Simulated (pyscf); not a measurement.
A first-order saddle from PySCF, ωB97X-D3(BJ)/def2-SVP:

```
O
H 1 1.1281
O 2 1.3246 1 145.78
H 3 0.9642 2 114.70 1 -117.77
Si 1 1.6700 2 125.02 3 -131.09
H 5 1.4898 1 108.04 2 172.96
H 5 1.4908 6 109.54 1 -119.85
H 5 1.4929 6 109.04 7 -119.09
In 3 2.1481 4 117.96 2 -86.22
H 9 1.7097 3 109.52 4 -150.08
H 9 1.7125 10 135.83 3 -153.57
```
Charge 0, spin multiplicity 1.

Surface: singlet, charge 0. Lowest wavenumbers (cm⁻¹): 516i, 54, 58, 109, 314.

Task: Name the species on either side of this saddle.

Result: `[SiH3][O][InH2]` + `[OH2]` ⇌ `[OH][InH2]` + `[OH][SiH3]`, a four-centre exchange read from left to right: In–O, H–O broken and In–O, H–O formed. At ωB97M-D3(BJ)/def2-TZVP it lies -9.3 kcal/mol from the left side and -13.7 kcal/mol from the right (each side as separated species at their lowest minima found). On the reactant side the descent ends in an adduct with a In–O contact, 18.4 kcal/mol under the separated species and 8.0 kcal/mol under the saddle at ωB97X-D3(BJ)/def2-TZVP. On the product side the descent ends in an adduct with a In–O contact, 17.7 kcal/mol under the separated species and 1.5 kcal/mol under the saddle at ωB97X-D3(BJ)/def2-TZVP. At ωB97M-D3(BJ) the saddle lies under the separated reactants, which points to a path from their complex (located at ωB97X-D3(BJ) alone). At ωB97M-D3(BJ) the saddle lies under the separated products, which points to a path from their complex (located at ωB97X-D3(BJ) alone), and parting the products costs more than the saddle. What is counted as formed (In–O) is already present as a longer contact in the reactant adduct; forming that adduct is a step of its own. What is counted as broken (In–O) persists as a longer contact in the product adduct; parting that adduct is a step of its own. This is the saddle that the search found; another between the same sides may lie lower. Elements past Kr carry the def2 core potentials, without spin-orbit coupling.
